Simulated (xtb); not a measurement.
# C4H7O (SMILES C/C=C\C[O]) at GFN2-xTB

What is the vertical ionisation energy of C4H7O at GFN2-xTB? 

The results are computed with xtb 6.7.1 later snapshot.

## Step 1: The molecule

C4H7O: 12 atoms, total charge 0, spin state doublet. SMILES: `C/C=C\C[O]`. The coordinates come from a GFN2-xTB relaxation. This is one conformer, not always the lowest.

Bond lengths: C1–C2 1.479 Å, C2–C3 1.322 Å, C3–C4 1.527 Å, C4–O5 1.331 Å, C1–H6 1.088 Å, C1–H7 1.125 Å, C1–H8 1.089 Å, C2–H9 1.085 Å, C3–H10 1.079 Å, C4–H11 1.112 Å, C4–H12 1.112 Å. Some angles: C1–C2–C3 123.8°, C2–C3–C4 122.6°, C3–C4–O5 115.6°, C1–C2–H9 116.9°, C3–C2–H9 119.3°, C2–C1–H6 112.6°, C2–C1–H7 104.4°, C2–C1–H8 112.3°, C2–C3–H10 123.0°, C4–C3–H10 114.3°.

## Step 2: Energy and one-electron properties at GFN2-xTB

The input, .CHRG:

```
0
```

The input, .UHF:

```
1
```

The input, detailed.inp:

```
$cube
   step=0.4
$write
   density=true
   spin density=true
$end
```

The input, start.xyz:

```xyz
12
C4H7O
C     -1.22583     0.60647     0.72207
C      0.19390     0.31827     1.01926
C      1.01938    -0.26702     0.16904
C      0.61797    -0.61159    -1.26382
O     -0.67951    -0.50196    -1.54098
H     -1.48043     1.65342     0.87503
H     -1.34897     0.32165    -0.35966
H     -1.90439    -0.02444     1.29401
H      0.56813     0.63929     1.98590
H      2.04996    -0.48128     0.40471
H      0.93623    -1.67027    -1.38160
H      1.25358     0.01744    -1.92394
```

The run is started by

```
$ xtb start.xyz -I detailed.inp -P 1 > out.txt
```

The log of the run, shortened:

```text
* xtb version 6.7.1
[...]
          :  # basis functions                  27          :
[...]
          :  # electrons                        29          :
[...]
          :  Hamiltonian                  GFN2-xTB          :
[...]
          :  net charge                          0          :
          :  unpaired electrons                  1          :
[...]
   *** convergence criteria satisfied after 11 iterations ***
[...]
         ::                     SUMMARY                     ::
         :::::::::::::::::::::::::::::::::::::::::::::::::::::
         :: total energy             -16.075301637127 Eh    ::
         :: gradient norm              0.000358793884 Eh/a0 ::
         :: HOMO-LUMO gap              3.990208404143 eV    ::
         ::.................................................::
         :: SCC energy               -16.284799510985 Eh    ::
         :: -> isotropic ES            0.031081163910 Eh    ::
         :: -> anisotropic ES         -0.000722649389 Eh    ::
         :: -> anisotropic XC          0.005279188302 Eh    ::
         :: -> dispersion             -0.005890484582 Eh    ::
         :: repulsion energy           0.209497873858 Eh    ::
         :: add. restraining           0.000000000000 Eh    ::
         :: total charge              -0.000000000000 e     ::
         :::::::::::::::::::::::::::::::::::::::::::::::::::::
[...]
        15        1.0001           -0.3640632              -9.9067 (HOMO)
        16                         -0.2174258              -5.9165 (LUMO)
[...]
     #   Z          covCN         q      C6AA      α(0)
     1   6          3.752    -0.110    22.670     6.790
     2   6          2.888    -0.024    28.598     8.767
     3   6          2.888    -0.044    29.082     8.841
     4   6          3.676     0.126    18.740     6.203
     5   8          0.857    -0.433    22.343     6.337
     6   1          0.925     0.059     2.207     2.323
     7   1          0.921     0.172     1.252     1.750
     8   1          0.925     0.070     2.084     2.258
     9   1          0.925     0.060     2.198     2.318
    10   1          0.926     0.043     2.408     2.427
    11   1          0.921     0.061     2.191     2.315
    12   1          0.921     0.019     2.749     2.593
[...]
     #   Z sym  total        # sym  WBO       # sym  WBO       # sym  WBO
 ---------------------------------------------------------------------------
     1   6      3.966 --     2      1.063     6      0.967     8      0.955
                             7      0.772     5      0.112
     2   6      3.991 --     3      1.902     1      1.063     9      0.928
     3   6      3.973 --     2      1.902    10      0.966     4      0.919
     4   6      3.978 --     5      1.190    12      0.936     3      0.919
                            11      0.885
     5   8      1.699 --     4      1.190     7      0.170     1      0.112
     6   1      0.996 --     1      0.967
     7   1      0.969 --     1      0.772     5      0.170
     8   1      0.995 --     1      0.955
     9   1      0.995 --     2      0.928
    10   1      0.998 --     3      0.966
    11   1      0.992 --     4      0.885
[...]
molecular dipole:
                 x           y           z       tot (Debye)
 q only:        0.392       0.275       0.932
   full:        0.639       0.240       0.979       3.034
molecular quadrupole (traceless):
[...]
          | TOTAL ENERGY              -16.075301637127 Eh   |
          | GRADIENT NORM               0.000358793884 Eh/α |
          | HOMO-LUMO GAP               3.990208404143 eV   |
           -------------------------------------------------
[...]
```

Standard error:

```text
normal termination of xtb
```

Run time: 0.44 s. Hardware: 1 thread of Arm Neoverse V1, shared host.

Atomic charges (e):

```csv
atom,Mulliken
C1,-0.110
C2,-0.024
C3,-0.044
C4,+0.126
O5,-0.433
H6,+0.059
H7,+0.172
H8,+0.070
H9,+0.060
H10,+0.043
H11,+0.061
H12,+0.019
```

## Step 3: The singlet cation at the same level

The input, xtb.inp:

```
$cube
   step=0.4
$write
   density=true
   spin density=true
$end
```

The input, mol.xyz:

```xyz
12

C     -1.22583000     0.60647000     0.72207000
C      0.19390000     0.31827000     1.01926000
C      1.01938000    -0.26702000     0.16904000
C      0.61797000    -0.61159000    -1.26382000
O     -0.67951000    -0.50196000    -1.54098000
H     -1.48043000     1.65342000     0.87503000
H     -1.34897000     0.32165000    -0.35966000
H     -1.90439000    -0.02444000     1.29401000
H      0.56813000     0.63929000     1.98590000
H      2.04996000    -0.48128000     0.40471000
H      0.93623000    -1.67027000    -1.38160000
H      1.25358000     0.01744000    -1.92394000
```

The run is started by

```
$ xtb mol.xyz --gfn2 --chrg 1 -u 0 --sp --input xtb.inp --parallel 1 > run.log 2> xtb.err
```

The log of the run:

```text
* xtb version 6.7.1
   ID    Z sym.   atoms
    1    6 C      1-4
    2    8 O      5
    3    1 H      6-12

           -------------------------------------------------
          |                Calculation Setup                |
           -------------------------------------------------

          program call               : xtb mol.xyz --gfn2 --chrg 1 -u 0 --sp --input xtb.inp --parallel 1
          coordinate file            : mol.xyz
          omp threads                :                     1

           -------------------------------------------------
          |                 G F N 2 - x T B                 |
           -------------------------------------------------

      * Hamiltonian:
        H0-scaling (s, p, d)           1.850000    2.230000    2.230000
        zeta-weighting                 0.500000
      * Dispersion:
        s8                             2.700000
        a1                             0.520000
        a2                             5.000000
        s9                             5.000000
      * Repulsion:
        kExp                           1.500000    1.000000
        rExp                           1.000000
      * Coulomb:
        alpha                          2.000000
        third order                    shell-resolved
        anisotropic                    true
        a3                             3.000000
        a5                             4.000000
        cn-shift                       1.200000
        cn-exp                         4.000000
        max-rad                        5.000000

          ...................................................
          :                      SETUP                      :
          :.................................................:
          :  # basis functions                  27          :
          :  # atomic orbitals                  27          :
          :  # shells                           17          :
          :  # electrons                        28          :
          :  max. iterations                   250          :
          :  Hamiltonian                  GFN2-xTB          :
          :  restarted?                      false          :
          :  GBSA solvation                  false          :
          :  PC potential                    false          :
          :  electronic temp.          300.0000000     K    :
          :  accuracy                    1.0000000          :
          :  -> integral cutoff          0.2500000E+02      :
          :  -> integral neglect         0.1000000E-07      :
          :  -> SCF convergence          0.1000000E-05 Eh   :
          :  -> wf. convergence          0.1000000E-03 e    :
          :  Broyden damping             0.4000000          :
          :  net charge                          1          :
          :  unpaired electrons                  0          :
          ...................................................

 iter      E             dE          RMSdq      gap      omega  full diag
   1    -15.7949066 -0.157949E+02  0.371E+00    0.36       0.0  T
   2    -15.7993580 -0.445142E-02  0.231E+00    0.41       1.0  T
   3    -15.7845198  0.148382E-01  0.128E+00    0.25       1.0  T
   4    -15.8010361 -0.165163E-01  0.379E-01    0.37       1.0  T
   5    -15.8021139 -0.107776E-02  0.190E-01    0.35       1.0  T
   6    -15.8022622 -0.148297E-03  0.853E-02    0.35       1.0  T
   7    -15.8022738 -0.115724E-04  0.455E-02    0.35       1.0  T
   8    -15.8022902 -0.164622E-04  0.147E-02    0.35       2.0  T
   9    -15.8022916 -0.133952E-05  0.469E-03    0.35       6.2  T
  10    -15.8022917 -0.949915E-07  0.265E-03    0.35      10.9  T
  11    -15.8022917 -0.157890E-07  0.846E-04    0.35      34.1  T
  12    -15.8022917 -0.213838E-08  0.265E-04    0.35     108.9  T

   *** convergence criteria satisfied after 12 iterations ***

         #    Occupation            Energy/Eh            Energy/eV
      -------------------------------------------------------------
         1        2.0000           -0.9150498             -24.8998
       ...           ...                  ...                  ...
         8        2.0000           -0.7308434             -19.8873
         9        2.0000           -0.7161799             -19.4882
        10        2.0000           -0.7114526             -19.3596
        11        2.0000           -0.6948163             -18.9069
        12        2.0000           -0.6759542             -18.3937
        13        2.0000           -0.6498435             -17.6831
        14        1.9977           -0.6116831             -16.6447 (HOMO)
        15        0.0023           -0.5988095             -16.2944 (LUMO)
        16                         -0.4380108             -11.9189
        17                         -0.1349488              -3.6721
        18                         -0.1105814              -3.0091
        19                         -0.0794288              -2.1614
       ...                                ...                  ...
        27                          0.3950445              10.7497
      -------------------------------------------------------------
                  HL-Gap            0.0128735 Eh            0.3503 eV
             Fermi-level           -0.6052463 Eh          -16.4696 eV

 SCC (total)                   0 d,  0 h,  0 min,  0.005 sec
 SCC setup                      ...        0 min,  0.000 sec (  1.459%)
 Dispersion                     ...        0 min,  0.000 sec (  1.244%)
 classical contributions        ...        0 min,  0.000 sec (  0.202%)
 integral evaluation            ...        0 min,  0.001 sec ( 11.759%)
 iterations                     ...        0 min,  0.003 sec ( 58.929%)
 molecular gradient             ...        0 min,  0.001 sec ( 24.888%)
 printout                       ...        0 min,  0.000 sec (  1.225%)

         :::::::::::::::::::::::::::::::::::::::::::::::::::::
         ::                     SUMMARY                     ::
         :::::::::::::::::::::::::::::::::::::::::::::::::::::
         :: total energy             -15.592788612089 Eh    ::
         :: gradient norm              0.073240449908 Eh/a0 ::
         :: HOMO-LUMO gap              0.350306635362 eV    ::
         ::.................................................::
         :: SCC energy               -15.802286485948 Eh    ::
         :: -> isotropic ES            0.113599584728 Eh    ::
         :: -> anisotropic ES         -0.014870204877 Eh    ::
         :: -> anisotropic XC          0.007839184031 Eh    ::
         :: -> dispersion             -0.004848638106 Eh    ::
         :: repulsion energy           0.209497873858 Eh    ::
         :: add. restraining           0.000000000000 Eh    ::
         :: total charge               1.000000000000 e     ::
         :::::::::::::::::::::::::::::::::::::::::::::::::::::

           -------------------------------------------------
          |                Property Printout                |
           -------------------------------------------------

    * Orbital Energies and Occupations

         #    Occupation            Energy/Eh            Energy/eV
      -------------------------------------------------------------
         1        2.0000           -0.9150498             -24.8998
         2        2.0000           -0.8714847             -23.7143
         3        2.0000           -0.8465674             -23.0363
         4        2.0000           -0.8177825             -22.2530
         5        2.0000           -0.7943684             -21.6159
         6        2.0000           -0.7628855             -20.7592
         7        2.0000           -0.7577326             -20.6190
         8        2.0000           -0.7308434             -19.8873
         9        2.0000           -0.7161799             -19.4882
        10        2.0000           -0.7114526             -19.3596
        11        2.0000           -0.6948163             -18.9069
        12        2.0000           -0.6759542             -18.3937
        13        2.0000           -0.6498435             -17.6831
        14        1.9977           -0.6116831             -16.6447 (HOMO)
        15        0.0023           -0.5988095             -16.2944 (LUMO)
        16                         -0.4380108             -11.9189
        17                         -0.1349488              -3.6721
        18                         -0.1105814              -3.0091
        19                         -0.0794288              -2.1614
        20                         -0.0454044              -1.2355
        21                         -0.0303242              -0.8252
        22                         -0.0198699              -0.5407
        23                         -0.0128117              -0.3486
        24                          0.0232949               0.6339
        25                          0.0847406               2.3059
       ...                                ...                  ...
        27                          0.3950445              10.7497
      -------------------------------------------------------------
                  HL-Gap            0.0128735 Eh            0.3503 eV
             Fermi-level           -0.6052463 Eh          -16.4696 eV

     #   Z          covCN         q      C6AA      α(0)
     1   6          3.752    -0.093    22.329     6.739
     2   6          2.888     0.001    27.999     8.675
     3   6          2.888    -0.008    28.217     8.709
     4   6          3.676     0.103    19.093     6.261
     5   8          0.857    -0.232    18.595     5.781
     6   1          0.925     0.146     1.417     1.862
     7   1          0.921     0.254     0.862     1.452
     8   1          0.925     0.170     1.263     1.757
     9   1          0.925     0.195     1.126     1.660
    10   1          0.926     0.131     1.530     1.934
    11   1          0.921     0.220     1.002     1.566
    12   1          0.921     0.112     1.681     2.027

 Mol. C6AA /au·bohr⁶  :       1009.305114
 Mol. C8AA /au·bohr⁸  :      23164.809549
 Mol. α(0) /au        :         48.422354

Wiberg/Mayer (AO) data.
largest (>0.10) Wiberg bond orders for each atom

 ---------------------------------------------------------------------------
     #   Z sym  total        # sym  WBO       # sym  WBO       # sym  WBO
 ---------------------------------------------------------------------------
     1   6      3.950 --     2      1.133     6      0.945     8      0.904
                             7      0.608     5      0.149
     2   6      3.981 --     3      1.829     1      1.133     9      0.832
                             5      0.101
     3   6      3.944 --     2      1.829    10      0.946     4      0.872
     4   6      3.950 --     5      1.290    12      0.926     3      0.872
                            11      0.757
     5   8      2.069 --     4      1.290     7      0.257     1      0.149
                             2      0.101
     6   1      0.978 --     1      0.945
     7   1      0.935 --     1      0.608     5      0.257
     8   1      0.971 --     1      0.904
     9   1      0.962 --     2      0.832
    10   1      0.983 --     3      0.946
    11   1      0.951 --     4      0.757
    12   1      0.987 --     4      0.926
 ---------------------------------------------------------------------------

Topologies differ in total number of bonds
Writing topology from bond orders to xtbtopo.mol

molecular dipole:
                 x           y           z       tot (Debye)
 q only:        0.318       0.028       0.636
   full:        0.470      -0.049       0.613       1.967
molecular quadrupole (traceless):
                xx          xy          yy          xz          yz          zz
 q only:        2.885      -4.861      -2.847      -5.116       4.089      -0.039
  q+dip:        2.095      -5.586      -2.605      -6.393       5.011       0.509
   full:        1.791      -5.281      -2.273      -6.050       4.949       0.483

 cube_pthr     :   0.050
 cube_step     :   0.400
 cube_boundoffset     :   3.000
 non-zero P (%):  51.587   nmat:     195
 Grid Boundaries (x y z) :
   6.8738629664269180        6.1245109689699282        6.7528071108837331
  -6.5987755344659202       -6.1563528541697830       -6.6357196802022500
 Total # of points       35836
 writing density.cub
 N    (numint) : 18.944
cpu  time for cube

           -------------------------------------------------
          | TOTAL ENERGY              -15.592788612089 Eh   |
          | GRADIENT NORM               0.073240449908 Eh/α |
          | HOMO-LUMO GAP               0.350306635362 eV   |
           -------------------------------------------------

------------------------------------------------------------------------
------------------------------------------------------------------------
 total:
 * wall-time:     0 d,  0 h,  0 min,  0.349 sec
 *  cpu-time:     0 d,  0 h,  0 min,  0.349 sec
 * ratio c/w:     1.000 speedup
 SCF:
 * wall-time:     0 d,  0 h,  0 min,  0.005 sec
 *  cpu-time:     0 d,  0 h,  0 min,  0.005 sec
 * ratio c/w:     1.000 speedup
```

Standard error:

```text
normal termination of xtb
```

Wall time 0.36 s (1 thread of Arm Neoverse V1, shared host).

Atomic charges (e):

```csv
atom,Mulliken
C1,-0.093
C2,+0.001
C3,-0.008
C4,+0.103
O5,-0.232
H6,+0.146
H7,+0.254
H8,+0.170
H9,+0.195
H10,+0.131
H11,+0.220
H12,+0.112
```

## Step 4: Outcome

Level: GFN2-xTB.

| quantity | value |
| --- | --- |
| doublet C4H7O: total energy | -16.07530 Eh |
| doublet C4H7O: dipole moment | 3.03 D |
| doublet C4H7O: HOMO energy (partly filled) | -9.91 eV |
| doublet C4H7O: LUMO energy | -5.92 eV |
| doublet C4H7O: dispersion energy | -15.47 kJ/mol |
| doublet C4H7O: mean polarisability (D4 model) | 52.9 bohr³ |
| singlet cation: total energy | -15.59279 Eh |
| singlet cation: HOMO energy | -16.64 eV |
| singlet cation: LUMO energy | -16.29 eV |
| singlet cation: HOMO–LUMO gap | 0.35 eV |
| singlet cation: dispersion energy | -12.73 kJ/mol |
| singlet cation: mean polarisability (D4 model) | 48.4 bohr³ |
| vertical ionisation energy (to the singlet cation) | 13.130 eV |

The vertical ionisation energy comes to 13.13 eV (1267 kJ/mol). Only the singlet of the ionised species was computed; a triplet could lie lower. No empirical shift is applied, and without it xTB methods put this difference several eV too high.
